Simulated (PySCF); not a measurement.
**AlH5S (Al(H2S)H3): levels of theory compared**

Wanted: a comparison of 6 runs (MP2/STO-6G, BCCD(T)/STO-6G, CCSDT(Q)/STO-6G, CCSDT/STO-6G, QCISD(T)/STO-6G, CISD/STO-6G) of AlH5S (Al(H2S)H3). Input form: a Python script.

The results are computed with PySCF 2.14.0.

3 further runs of the same task are left out: 3 set aside as unsound or not needed.

## Step 1: Starting point

AlH5S has 7 atoms, charge 0, and is taken as a singlet. SMILES: `[H][Al]([H])([H])<-[SH2]`. Geometry: a GFN2-xTB relaxation, a rough one for these elements and not checked as a minimum.

Bond lengths: Al1–S2 2.471 Å, S2–H3 1.332 Å, S2–H4 1.332 Å, Al1–H5 1.563 Å, Al1–H6 1.577 Å, Al1–H7 1.563 Å. Angles: Al1–S2–H3 90.6°, Al1–S2–H4 90.1°, S2–Al1–H5 96.0°, S2–Al1–H6 92.1°, S2–Al1–H7 95.6°, H3–S2–H4 92.6°, H5–Al1–H6 118.7°, H5–Al1–H7 120.8°, H6–Al1–H7 118.6°.

## Step 2: A single-point energy at MP2/STO-6G (run 1)

Input file input.py:

```python
from pyscf import gto, mp

mol = gto.M(
    atom='''
Al       0.129800      -0.221970      -1.011590
S        0.151830      -0.251940       1.458910
H        0.512600       1.030130       1.485280
H       -1.145480       0.049310       1.476400
H        1.682150      -0.187190      -1.188640
H       -0.666140       1.139260      -1.046260
H       -0.664760      -1.557600      -1.174090
''',
    verbose=3,
    basis='sto-6g',
    max_memory=1860,
)

mf = mol.RHF()
mf.conv_tol = 1e-10
mf.kernel()
if not mf.converged:
    mf = mf.newton().run(mf.mo_coeff, mf.mo_occ)

pt = mp.MP2(mf, frozen=10).run()
e_tot = pt.e_tot
print(f'total energy: {e_tot:.8f} hartree')
```

On the command line:

```sh
$ OMP_NUM_THREADS=1 python input.py
```

The log of the run:

```text
converged SCF energy = -640.031919610569
E(RMP2) = -640.098465499735  E_corr = -0.0665458891655236
E(SCS-RMP2) = -640.110082900458  E_corr = -0.0781632898890598
total energy: -640.09846550 hartree
```

It took 0.93 s on 1 thread of Arm Neoverse V2, shared host; peak memory 0.12 GiB.

## Step 3: A single-point energy at BCCD(T)/STO-6G (run 2)

Input file calc.py:

```python
from pyscf import gto, cc
from pyscf.cc.bccd import bccd_kernel_

mol = gto.M(
    atom='''
Al       0.129800      -0.221970      -1.011590
S        0.151830      -0.251940       1.458910
H        0.512600       1.030130       1.485280
H       -1.145480       0.049310       1.476400
H        1.682150      -0.187190      -1.188640
H       -0.666140       1.139260      -1.046260
H       -0.664760      -1.557600      -1.174090
''',
    basis='sto-6g',
    max_memory=1860,
    verbose=4,
)

hf = mol.RHF()
hf.conv_tol = 1e-10
hf.kernel()
if not hf.converged:
    hf = hf.newton().run(hf.mo_coeff, hf.mo_occ)

mycc = cc.CCSD(hf, frozen=10).run()
mycc = bccd_kernel_(mycc, diis=True)
e_t = mycc.ccsd_t()
e_final = mycc.e_tot + e_t
print('E = %.10f Eh' % e_final)
```

On the command line:

```sh
$ OMP_NUM_THREADS=1 python calc.py
```

The log of the run:

```text
PySCF version 2.14.0

[... 57 lines left out ...]
converged SCF energy = -640.031919610569
[... 12 lines left out ...]
Init t2, MP2 energy = -640.098465499226  E_corr(MP2) -0.0665458886564436
[... 9 lines left out ...]
CCSD converged
[... 23 lines left out ...]
CCSD converged
[... 21 lines left out ...]
CCSD converged
[... 3 lines left out ...]
******** <class 'pyscf.cc.ccsd.CCSD'> ********
CC2 = 0
CCSD nocc = 7, nmo = 13
frozen orbitals 10
max_cycle = 50
direct = 0
conv_tol = 1e-07
conv_tol_normt = 1e-05
diis_space = 6
diis_start_cycle = 0
diis_start_energy_diff = 1e+09
Init E_corr(CCSD) = -0.0977836921883592
cycle = 1  E_corr(CCSD) = -0.0977885014395484  dE = -4.80925119e-06  norm(t1,t2) = 8.29906e-05
cycle = 2  E_corr(CCSD) = -0.0977875242240478  dE = 9.77215501e-07  norm(t1,t2) = 1.4453e-05
cycle = 3  E_corr(CCSD) = -0.0977869311473028  dE = 5.93076745e-07  norm(t1,t2) = 3.66854e-06
cycle = 4  E_corr(CCSD) = -0.0977867833995724  dE = 1.4774773e-07  norm(t1,t2) = 5.68515e-07
cycle = 5  E_corr(CCSD) = -0.0977867569065953  dE = 2.64929771e-08  norm(t1,t2) = 1.43704e-07
CCSD converged
E(CCSD) = -640.1288237120109  E_corr = -0.09778675690659532
BCC iter:    2  E:    -640.128823712011  dE:    2.917e-07  |t1|:    2.288e-06
CCSD(T) correction = -0.000547172956734151
E = -640.1293708850 Eh
```

Run time: 1.1 s. Hardware: 1 thread of Arm Neoverse V2, shared host; peak memory 0.12 GiB.

Run 3 isn't shown in full; the table further down has it.

## Step 4: The energy at CCSDT/STO-6G (run 4)

Input file run.py:

```python
from pyscf import gto, scf, cc

mol = gto.M(
    atom='''
Al       0.129800      -0.221970      -1.011590
S        0.151830      -0.251940       1.458910
H        0.512600       1.030130       1.485280
H       -1.145480       0.049310       1.476400
H        1.682150      -0.187190      -1.188640
H       -0.666140       1.139260      -1.046260
H       -0.664760      -1.557600      -1.174090
''',
    max_memory=1860,
    spin=0,
    basis='sto-6g',
    verbose=4,
)

mf = scf.RHF(mol)
mf.conv_tol = 1e-10
mf.kernel()
if not mf.converged:
    mf = mf.newton().run(mf.mo_coeff, mf.mo_occ)

mycc = cc.CCSDT(mf, frozen=10)
mycc.kernel()
energy = mycc.e_tot
print(f'total energy: {energy:.8f} hartree')
```

On the command line:

```sh
$ OMP_NUM_THREADS=1 python run.py
```

The log of the run:

```text
PySCF version 2.14.0

[... 57 lines left out ...]
converged SCF energy = -640.031919610569
[... 16 lines left out ...]
WARN: A large `blksize` is being used, which may cause large memory consumption
[... 12 lines left out ...]
Init t2, MP2 energy = -640.098465499226  E_corr(MP2) -0.066545888656
[... 11 lines left out ...]
RCCSDT converged
[... 3 lines left out ...]
total energy: -640.12955959 hartree
```

Run time: 1.1 s. Hardware: 1 thread of Arm Neoverse V2, shared host; peak memory 0.11 GiB.

Run 5 isn't shown in full; the table further down has it.

## Step 5: The energy at CISD/STO-6G (run 6)

Input file start.xyz:

```xyz
7
AlH5S
Al     0.129800    -0.221970    -1.011590
S      0.151830    -0.251940     1.458910
H      0.512600     1.030130     1.485280
H     -1.145480     0.049310     1.476400
H      1.682150    -0.187190    -1.188640
H     -0.666140     1.139260    -1.046260
H     -0.664760    -1.557600    -1.174090
```

Input file run.py:

```python
from pyscf import gto, scf, ci

mol = gto.M(
    atom='start.xyz',
    verbose=3,
    basis='sto-6g',
    spin=0,
    charge=0,
    max_memory=1860,
)

hf = scf.RHF(mol)
hf.conv_tol = 1e-10
hf.kernel()
if not hf.converged:
    hf = hf.newton().run(hf.mo_coeff, hf.mo_occ)

cisd = ci.CISD(hf, frozen=10)
cisd.kernel()
etot = cisd.e_tot
print('E = %.10f Eh' % etot)
```

On the command line:

```sh
$ OMP_NUM_THREADS=1 python run.py
```

The log of the run:

```text
converged SCF energy = -640.031919610569
E(RCISD) = -640.1240478777602  E_corr = -0.09212826719115691
E = -640.1240478778 Eh
```

It took 0.87 s on 1 thread of Arm Neoverse V2, shared host; peak memory 0.1 GiB.

## Step 6: Overview of the runs

```
run            level  energy (Eh)  dipole moment (D) of the reference  HOMO energy (eV)  LUMO energy (eV)  wall time
  1       MP2/STO-6G  -640.098465                                3.03             -8.49             10.75     0.93 s
  2   BCCD(T)/STO-6G  -640.129371                                   –                 –                 –      1.1 s
  3  CCSDT(Q)/STO-6G  -640.129553                                3.03             -8.49             10.75      1.7 s
  4     CCSDT/STO-6G  -640.129560                                3.03             -8.49             10.75      1.1 s
  5  QCISD(T)/STO-6G  -640.129425                                3.03             -8.49             10.75     0.93 s
  6      CISD/STO-6G  -640.124048                                3.03             -8.49             10.75     0.87 s
```

## Step 7: Outcome

| quantity | value |
| --- | --- |
| run 6: total energy | -640.12405 Eh |
| run 6: dipole moment (Hartree–Fock density) | 3.03 D |
| run 6: HOMO energy (Hartree–Fock orbitals) | -8.49 eV |
| run 6: LUMO energy (Hartree–Fock orbitals) | 10.75 eV |
| run 6: HOMO–LUMO gap (Hartree–Fock orbitals) | 19.24 eV |
| run 6: correlation energy (10 core orbitals frozen) | -92.1 mEh |

What this shows: In runs 1, 2, 3, 4, 5, 6 the basis is minimal, so the values are rough. All runs together took 6.7 s, the longest 1.7 s.
